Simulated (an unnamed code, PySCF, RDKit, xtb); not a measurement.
# Which structure has the formula CClO?, part 2 of 2

Only the formula CClO is given (odd number of electrons). Aim: find the structure of lowest free energy at 298.15 K, then its properties.

xtb, the unnamed code and PySCF; isolated molecules. The steps go on from the part before.

### Step 14. The cation at the same geometry (PBE0/def2-TZVPD)

Input file input.yaml:

```yaml
crystal:
  periodic: [false, false, false]
  atoms:
    - {symbol: C, position_ang: [-0.050908, 0.804988, 0.424805]}
    - {symbol: Cl, position_ang: [-0.909125, 0.110178, 1.857570]}
    - {symbol: O, position_ang: [0.165526, 0.321345, -0.607893]}
basis:
  gaussian:
    orbitals: def2-TZVPD
total_charge: 1
hamiltonian:
  xc: {name: PBE0}
```

Started as:

```console
dft run input.yaml --threads 1 --pin off --max-ram 2610MiB --events-out events.jsonl --progress --plain --runs-dir runs
```

The log of the run:

```text
Warning: RAYON_NUM_THREADS=1 ignored (pool sized by the plan → 1); use --threads N
Functional definition: PBE0
  name "PBE0"
  parameter a = 0.25
  parameter kappa = 0.804
  parameter beta = 0.06672455060314922
  exchange = (1 - a)*pbe_x(kappa = kappa, mu = beta*pi^2/3) + a*exact_x
  correlation = pbe_c(beta = beta)
666 factors; their error is unknown
mean field evaluation 1: about -15579.2262 eV, gradient 7.3e1 eV
mean field evaluation 2: about -15512.3748 eV, gradient 1.8e2 eV
mean field evaluation 4: about -15587.8258 eV, gradient 1.9e1 eV
mean field evaluation 8: about -15588.6806 eV, gradient 1.3e-1 eV
mean field evaluation 16: about -15588.7223 eV, gradient 7.3e-5 eV
mean field -15588.72225495 eV, -572.8749764539 hartree, gradient 7.4e-5 eV, S^2 0.000000; 0 other end points of the search recorded, 0 dependent functions left out
reference -15588.72227598 eV, -572.8749772267 hartree; 15, 15 occupied and 108, 108 virtual orbitals, 666 factors
Total energy: -15588.72227598 eV, -572.8749772267 hartree
```

It took 2 s on 1 thread of Arm Neoverse V2, shared host.

Difference from the parent: 10.37 eV. Only this spin of the product was run; a higher spin can lie lower.

### Step 15. The anion at the same geometry (PBE0/def2-TZVPD)

Input file input.yaml:

```yaml
crystal:
  periodic: [false, false, false]
  atoms:
    - symbol: C
      position_ang: [-0.050908, 0.804988, 0.424805]
    - symbol: Cl
      position_ang: [-0.909125, 0.110178, 1.857570]
    - symbol: O
      position_ang: [0.165526, 0.321345, -0.607893]
basis:
  gaussian:
    orbitals: def2-TZVPD
total_charge: -1
hamiltonian:
  xc: {name: PBE0}
scf:
  lower_state_search: off
```

Started as:

```console
dft run input.yaml --threads 1 --pin off --max-ram 2610MiB --events-out events.jsonl --progress --plain --runs-dir runs
```

The log of the run, shortened:

```text
Warning: RAYON_NUM_THREADS=1 ignored (pool sized by the plan → 1); use --threads N
[... 2 set-up lines as earlier in the session ...]
[...]
666 factors; their error is unknown
[...]
mean field -15600.51687554 eV, -573.3084207659 hartree, gradient 2.5e-6 eV, S^2 0.000000; 0 other end points of the search recorded, 0 dependent functions left out
reference -15600.51690050 eV, -573.3084216833 hartree; 16, 16 occupied and 107, 107 virtual orbitals, 666 factors
Total energy: -15600.51690050 eV, -573.3084216833 hartree
Checks for a lower state left out: stability, starts, cluster_reference, orbital_swaps, neighbouring_geometries, increment
```

It took 1.4 s on 1 thread of Arm Neoverse V2, shared host.

Parent less the species with the added electron: 1.42 eV.

### Step 16. The quartet at the same geometry (PBE0/def2-TZVPD)

Input file input.yaml:

```yaml
crystal:
  periodic: [false, false, false]
  atoms:
    - {symbol: C, position_ang: [-0.050908, 0.804988, 0.424805]}
    - {symbol: Cl, position_ang: [-0.909125, 0.110178, 1.857570]}
    - {symbol: O, position_ang: [0.165526, 0.321345, -0.607893]}
basis:
  gaussian:
    orbitals: def2-TZVPD
magnetization:
  spin_polarized: true
  initial_magnetization: 3
hamiltonian:
  xc: {name: PBE0}
```

Started as:

```console
dft run input.yaml --threads 1 --pin off --max-ram 2610MiB --events-out events.jsonl --progress --plain --runs-dir runs
```

The log of the run, shortened:

```text
Warning: RAYON_NUM_THREADS=1 ignored (pool sized by the plan → 1); use --threads N
[... 7 set-up lines as earlier in the session ...]
666 factors; their error is unknown
mean field evaluation 1: about -15585.2398 eV, gradient 4.1e1 eV
mean field evaluation 2: about -15519.7115 eV, gradient 1.1e2 eV
mean field evaluation 4: about -15592.5338 eV, gradient 1.2e1 eV
mean field evaluation 8: about -15593.0592 eV, gradient 5.5e-1 eV
mean field evaluation 16: about -15593.1053 eV, gradient 5.8e-4 eV
mean field evaluation 32: about -15593.1076 eV, gradient 5.6e-2 eV
mean field evaluation 64: about -15593.0767 eV, gradient 1.8e0 eV
mean field -15593.10766610 eV, -573.0361373413 hartree, gradient 3.5e-6 eV, S^2 3.762202; 6 other end points of the search recorded, 0 dependent functions left out
reference -15593.10770600 eV, -573.0361388076 hartree; 17, 14 occupied and 106, 109 virtual orbitals, 666 factors
Total energy: -15593.10770600 eV, -573.0361388076 hartree
```

Wall time 23 s (1 thread of Arm Neoverse V2, shared host).

It lies 5.99 eV above the doublet.

### Step 17. Stability of the SCF solution (PBE0/def2-SVP)

Input file input.py:

```python
from pyscf import gto, dft

system = gto.M(
    atom=[
    ('C', (-0.050908, 0.804988, 0.424805)),
    ('Cl', (-0.909125, 0.110178, 1.857570)),
    ('O', (0.165526, 0.321345, -0.607893)),
],
    verbose=3,
    charge=0,
    basis='def2-svp',
    max_memory=1860,
    spin=1,
)

calc0 = dft.UKS(system)
calc0.xc = 'pbe0'
calc0 = calc0.density_fit(auxbasis='def2-universal-jkfit')
calc0.max_cycle = 100
calc0.grids.level = 3
calc0.kernel()
if not calc0.converged:
    calc0 = calc0.newton().run(calc0.mo_coeff, calc0.mo_occ)

etot = calc0.e_tot
print('E(%s) = %.9f' % ('PBE0', etot))
mo_i, mo_e, stable_i, stable_e = calc0.stability(internal=True, external=True, return_status=True)
print('stable: internal', stable_i, 'external', stable_e)
```

Started as:

```console
OMP_NUM_THREADS=1 python input.py
```

The log of the run:

```text
WARN: HOMO -0.199745952663709 >= LUMO -0.199745952663709

converged SCF energy = -572.962191824896  <S^2> = 0.75555288  2S+1 = 2.0055452
E(PBE0) = -572.962191825
<class 'pyscf.df.df_jk.DFUKS'> wavefunction is stable in the internal stability analysis
<class 'pyscf.df.df_jk.DFUKS'> wavefunction is stable in the real -> complex stability analysis
<class 'pyscf.df.df_jk.DFUKS'> wavefunction has an UHF/UKS -> GHF/GKS instability
stable: internal True external False
```

The stability test raises a flag; for an open shell a flag towards a general spinor solution can be the free rotation of the spin.

### Step 18. Outcome

This closing draws on all 2 parts.

```
                                                        quantity                                                                  value
                                          lowest structure found                                                   O=[C]Cl, doublet, Cs
                                                          funnel  2 starts, 2 minima at GFN2-xTB, 2 screening runs, 1 relaxed, 1 ranked
harmonic wavenumbers, lowest and highest (B3LYP-D3(BJ)/def2-SVP)                                                      368 and 1975 cm⁻¹
                             rotational constants, same geometry                                             5.224, 0.1919, 0.1851 cm⁻¹
                                 dipole moment (PBE0/def2-TZVPD)                                                                 0.54 D
            HOMO energy (highest over α and β) (PBE0/def2-TZVPD)                                                               -7.67 eV
             LUMO energy (lowest over α and β) (PBE0/def2-TZVPD)                                                               -3.61 eV
                           lowest excitation (TD-PBE0/def2-SVPD)                                                    3.48 eV (f = 0.002)
                    strongest of the states computed, same level                                                    5.92 eV (f = 0.040)
              vertical ionisation energy (to the singlet cation)                                                               10.37 eV
                                      vertical electron affinity                                                                1.42 eV
                                   vertical quartet less doublet                                                               +5.99 eV
```

The search ends on `O=[C]Cl`. Only this structure reached the final ranking, so no rival was compared at the last level. The stability test raises a flag; for an open shell a flag towards a general spinor solution can be the free rotation of the spin. Lowest found is not proven lowest: the search is finite, and each finalist counts with one conformer.
